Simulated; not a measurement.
**Nudged elastic band run: H$_{7}$NSi**

Input file:

```yaml
crystal:
  periodic: [false, false, false]
  atoms:
    - { symbol: Si, position_ang: [-0.294341, 0.526146, 0.038566] }
    - { symbol: "N", position_ang: [0.044869, -0.034906, 1.646963] }
    - { symbol: H, position_ang: [-0.720377, -0.36956, 2.222866] }
    - { symbol: H, position_ang: [0.712214, 0.475953, 2.215272] }
    - { symbol: H, position_ang: [1.009952, 0.729485, -0.659371] }
    - { symbol: H, position_ang: [-1.058092, 1.815681, -0.063082] }
    - { symbol: H, position_ang: [-1.101681, -0.523143, -0.652011] }
    - { symbol: H, position_ang: [1.720666, -2.889846, 1.745086] }
    - { symbol: H, position_ang: [1.33599, -2.232009, 1.685211] }
basis:
  gaussian: { orbitals: def2-SVP }
hamiltonian:
  xc: pbe0
  dispersion: d4
neb:
  order_check: false
  images: 8
  f_tol: 0.03
  max_iterations: 60
  climbing: false
  final_atoms:
    - { symbol: Si, position_ang: [0.36125097, 0.01926652, -0.44530126] }
    - { symbol: "N", position_ang: [-0.00694536, -0.60309117, 2.38102199] }
    - { symbol: H, position_ang: [-0.97098367, -0.85820353, 2.59072202] }
    - { symbol: H, position_ang: [0.21887273, 0.18765893, 2.98287355] }
    - { symbol: H, position_ang: [0.54769147, 0.34326335, -1.90344099] }
    - { symbol: H, position_ang: [0.45700965, 1.31533136, 0.28558926] }
    - { symbol: H, position_ang: [-0.98811197, -0.60387411, -0.32644082] }
    - { symbol: H, position_ang: [1.4584709, -0.92275749, -0.08251732] }
    - { symbol: H, position_ang: [0.57194529, -1.37979287, 2.69699357] }
  initial_path:
    images:
      - { positions_ang: [[-0.294341, 0.526146, 0.038566], [0.044869, -0.034906, 1.646963], [-0.720377, -0.36956, 2.222866], [0.712214, 0.475953, 2.215272], [1.009952, 0.729485, -0.659371], [-1.058092, 1.815681, -0.063082], [-1.101681, -0.523143, -0.652011], [1.720666, -2.889846, 1.745086], [1.33599, -2.232009, 1.685211]] }
      - { positions_ang: [[-0.23873156, 0.42784162, 0.03896159], [0.04856531, -0.05412458, 1.76942521], [-0.73553334, -0.38652393, 2.33818762], [0.76798182, 0.39305216, 2.32482549], [1.07605372, 0.59771547, -0.62612314], [-0.99074309, 1.70384259, -0.11506541], [-1.02447775, -0.64237544, -0.62325224], [1.53848776, -2.54828238, 1.44965894], [1.20759714, -1.99334452, 1.62288194]] }
      - { positions_ang: [[-0.18312212, 0.32953724, 0.03935717], [0.05226162, -0.07334315, 1.89188741], [-0.75068968, -0.40348785, 2.45350924], [0.82374964, 0.31015131, 2.43437898], [1.14215544, 0.46594594, -0.59287529], [-0.92339419, 1.59200418, -0.16704881], [-0.9472745, -0.76160788, -0.59449348], [1.35630952, -2.20671875, 1.15423189], [1.07920428, -1.75468003, 1.56055289]] }
      - { positions_ang: [[-0.12751268, 0.23123286, 0.03975276], [0.05595793, -0.09256173, 2.01434962], [-0.76584603, -0.42045178, 2.56883086], [0.87951746, 0.22725047, 2.54393247], [1.20825716, 0.3341764, -0.55962743], [-0.85604528, 1.48016577, -0.21903222], [-0.87007125, -0.88084031, -0.56573472], [1.17413128, -1.86515513, 0.85880483], [0.95081142, -1.51601555, 1.49822383]] }
      - { positions_ang: [[-0.07190324, 0.13292848, 0.04014835], [0.05965424, -0.11178031, 2.13681182], [-0.78100237, -0.43741571, 2.68415247], [0.93528528, 0.14434962, 2.65348596], [1.27435888, 0.20240687, -0.52637958], [-0.78869638, 1.36832736, -0.27101562], [-0.792868, -1.00007275, -0.53697596], [0.99195303, -1.5235915, 0.56337777], [0.82241855, -1.27735107, 1.43589478]] }
      - { positions_ang: [[0.00094031, 0.07660854, -0.01361468], [0.05389709, -0.17491199, 2.21837393], [-0.80884755, -0.49170943, 2.72502536], [0.88046958, 0.11231695, 2.73877502], [1.2229966, 0.15949336, -0.66460958], [-0.62035175, 1.31273295, -0.23227437], [-0.78024922, -1.00904287, -0.50080149], [0.96282024, -1.30502611, 0.36031074], [0.7375247, -1.18266039, 1.54831507]] }
      - { positions_ang: [[0.09101798, 0.06227304, -0.12153632], [0.03868648, -0.28195679, 2.25903595], [-0.84938158, -0.58333296, 2.69144953], [0.71507037, 0.13115244, 2.79979965], [1.05417032, 0.20543585, -0.97431743], [-0.3510114, 1.31338256, -0.10280846], [-0.8322149, -0.90775068, -0.45721132], [1.08673291, -1.20945896, 0.24960372], [0.69612984, -1.23194351, 1.83548469]] }
      - { positions_ang: [[0.18109564, 0.04793753, -0.22945797], [0.02347586, -0.38900158, 2.29969796], [-0.88991561, -0.67495648, 2.65787369], [0.54967115, 0.14998794, 2.86082428], [0.88534403, 0.25137835, -1.28402528], [-0.08167105, 1.31403216, 0.02665744], [-0.88418059, -0.80645849, -0.41362116], [1.21064557, -1.1138918, 0.13889671], [0.65473499, -1.28122663, 2.12265432]] }
      - { positions_ang: [[0.2711733, 0.03360202, -0.33737961], [0.00826525, -0.49604637, 2.34035998], [-0.93044964, -0.76658001, 2.62429786], [0.38427194, 0.16882343, 2.92184892], [0.71651775, 0.29732085, -1.59373314], [0.1876693, 1.31468176, 0.15612335], [-0.93614628, -0.7051663, -0.37003099], [1.33455824, -1.01832464, 0.02818969], [0.61334014, -1.33050975, 2.40982395]] }
      - { positions_ang: [[0.36125097, 0.01926652, -0.44530126], [-0.00694536, -0.60309117, 2.38102199], [-0.97098367, -0.85820353, 2.59072202], [0.21887273, 0.18765893, 2.98287355], [0.54769147, 0.34326335, -1.90344099], [0.45700965, 1.31533136, 0.28558926], [-0.98811197, -0.60387411, -0.32644082], [1.4584709, -0.92275749, -0.08251732], [0.57194529, -1.37979287, 2.69699357]] }
```

Run as:

```bash
$ dft run input.yaml --threads 1 --pin off --max-ram 2048MiB --backend cpu --events-out ev --progress --plain --runs-dir out
```

Output, in part (warnings, iteration lines, the closing report on the highest movable image, with atoms numbered from 0):

```
NEB end point (image 0): max|allowed force component| = 9.772e-3 eV/Å (the criterion of neb.relax_end_points is 1.000e-2)
NEB end point (image 9): max|allowed force component| = 7.493e-3 eV/Å (the criterion of neb.relax_end_points is 1.000e-2)
NEB iter   1: max|band force component| = 5.024e0 eV/Å  barrier→ = 3.5353 eV  barrier← = 3.5476 eV  Δτ_max = 0.2000 Å  (212 SCF iters)
NEB iter   2: max|band force component| = 2.216e0 eV/Å  barrier→ = 2.4441 eV  barrier← = 2.4564 eV  Δτ_max = 0.1978 Å  (194 SCF iters)
NEB iter   3: max|band force component| = 5.599e0 eV/Å  barrier→ = 2.1053 eV  barrier← = 2.1176 eV  Δτ_max = 0.1001 Å  (193 SCF iters)
NEB iter   4: max|band force component| = 8.146e-1 eV/Å  barrier→ = 1.8352 eV  barrier← = 1.8475 eV  Δτ_max = 0.1646 Å  (175 SCF iters)
NEB iter   5: max|band force component| = 1.936e0 eV/Å  barrier→ = 1.6612 eV  barrier← = 1.6735 eV  Δτ_max = 0.0826 Å  (177 SCF iters)
NEB iter   6: max|band force component| = 6.840e-1 eV/Å  barrier→ = 1.6279 eV  barrier← = 1.6403 eV  Δτ_max = 0.1690 Å  (168 SCF iters)
NEB iter   7: max|band force component| = 1.228e0 eV/Å  barrier→ = 1.7352 eV  barrier← = 1.7475 eV  Δτ_max = 0.0817 Å  (167 SCF iters)
NEB iter   8: max|band force component| = 3.534e-1 eV/Å  barrier→ = 1.6031 eV  barrier← = 1.6154 eV  Δτ_max = 0.1250 Å  (166 SCF iters)
NEB iter   9: max|band force component| = 3.629e-1 eV/Å  barrier→ = 1.4298 eV  barrier← = 1.4421 eV  Δτ_max = 0.0512 Å  (177 SCF iters)
NEB iter  10: max|band force component| = 4.003e-1 eV/Å  barrier→ = 1.4047 eV  barrier← = 1.4170 eV  Δτ_max = 0.0258 Å  (163 SCF iters)
NEB iter  11: max|band force component| = 2.072e-1 eV/Å  barrier→ = 1.3932 eV  barrier← = 1.4055 eV  Δτ_max = 0.0512 Å  (163 SCF iters)
NEB iter  12: max|band force component| = 1.688e-1 eV/Å  barrier→ = 1.4502 eV  barrier← = 1.4625 eV  Δτ_max = 0.0381 Å  (163 SCF iters)
NEB iter  13: max|band force component| = 1.128e-1 eV/Å  barrier→ = 1.4763 eV  barrier← = 1.4886 eV  Δτ_max = 0.0522 Å  (162 SCF iters)
NEB iter  14: max|band force component| = 1.980e-1 eV/Å  barrier→ = 1.4913 eV  barrier← = 1.5036 eV  Δτ_max = 0.0256 Å  (161 SCF iters)
NEB iter  15: max|band force component| = 6.193e-2 eV/Å  barrier→ = 1.5016 eV  barrier← = 1.5139 eV  Δτ_max = 0.0139 Å  (157 SCF iters)
NEB iter  16: max|band force component| = 3.714e-2 eV/Å  barrier→ = 1.5175 eV  barrier← = 1.5298 eV  Δτ_max = 0.0489 Å  (159 SCF iters)
NEB iter  17: max|band force component| = 2.714e-1 eV/Å  barrier→ = 1.4716 eV  barrier← = 1.4840 eV  Δτ_max = 0.0238 Å  (161 SCF iters)
NEB iter  18: max|band force component| = 7.148e-2 eV/Å  barrier→ = 1.4708 eV  barrier← = 1.4832 eV  Δτ_max = 0.0232 Å  (157 SCF iters)
NEB iter  19: max|band force component| = 5.894e-2 eV/Å  barrier→ = 1.4814 eV  barrier← = 1.4937 eV  Δτ_max = 0.0080 Å  (160 SCF iters)
NEB iter  20: max|band force component| = 2.021e-2 eV/Å  barrier→ = 1.4869 eV  barrier← = 1.4992 eV  Δτ_max = 0.0000 Å  (315 SCF iters)
Total energy: -9470.88160876 eV, -348.0484795276 hartree
Atom 0 at     0.029809    -0.007296     0.170840 Å, force    -0.325728     0.512913     0.456282 eV/Å
Atom 1 at     0.133119    -0.205018     2.016626 Å, force    -0.158302     0.282530    -0.178635 eV/Å
Atom 2 at    -0.752605    -0.344704     2.502952 Å, force    -0.082124     0.180668    -0.080632 eV/Å
Atom 3 at     0.677213     0.493256     2.522439 Å, force    -0.098793     0.163486    -0.069698 eV/Å
Atom 4 at     1.254164     0.289255    -0.657036 Å, force    -0.037562    -0.205976     0.509566 eV/Å
Atom 5 at    -0.694304     1.290825     0.170988 Å, force    -0.258388     0.403559    -0.255678 eV/Å
Atom 6 at    -0.881888    -0.939958    -0.576702 Å, force     0.182869    -0.044008     0.416589 eV/Å
Atom 7 at     1.039199    -1.684859     0.591840 Å, force     0.317088    -0.587525     0.600422 eV/Å
Atom 8 at     0.844493    -1.393700     1.437553 Å, force     0.460939    -0.705647    -1.398215 eV/Å
Dipole moment:    -0.087533     0.148007     0.382551 e Å
```

It converged. No image climbed, so the highest image needn't sit at the top of the path. The orbitals stay closed-shell, which can raise the energy where a bond breaks towards radicals; this wasn't checked here.

Final band (atoms are numbered from 1 in the order of the input):

| image | path coordinate (Å) | energy (eV) | Si1–N2 (Å) | H8–H9 (Å) | Si1–H8 (Å) |
| --- | --- | --- | --- | --- | --- |
| 0 | 0.00 | 0.00 | 1.74 | 0.76 | 4.32 |
| 1 | 0.75 | 0.00 | 1.74 | 0.76 | 3.91 |
| 2 | 1.49 | 0.03 | 1.74 | 0.76 | 3.34 |
| 3 | 2.24 | 0.29 | 1.75 | 0.77 | 2.62 |
| 4 | 2.99 | 1.49 | 1.86 | 0.92 | 2.00 |
| 5 | 3.73 | 1.29 | 2.07 | 1.62 | 1.63 |
| 6 | 4.48 | 0.69 | 2.43 | 2.03 | 1.52 |
| 7 | 5.23 | 0.19 | 2.76 | 2.34 | 1.49 |
| 8 | 5.97 | 0.00 | 2.89 | 2.77 | 1.49 |
| 9 | 6.72 | -0.01 | 2.92 | 2.95 | 1.49 |

Time of the run: 3.6 min on 1 thread of Intel(R) Xeon(R) Platinum 8375C CPU @ 2.90GHz (Ice Lake) (shared host), peak memory 0.14 GiB.
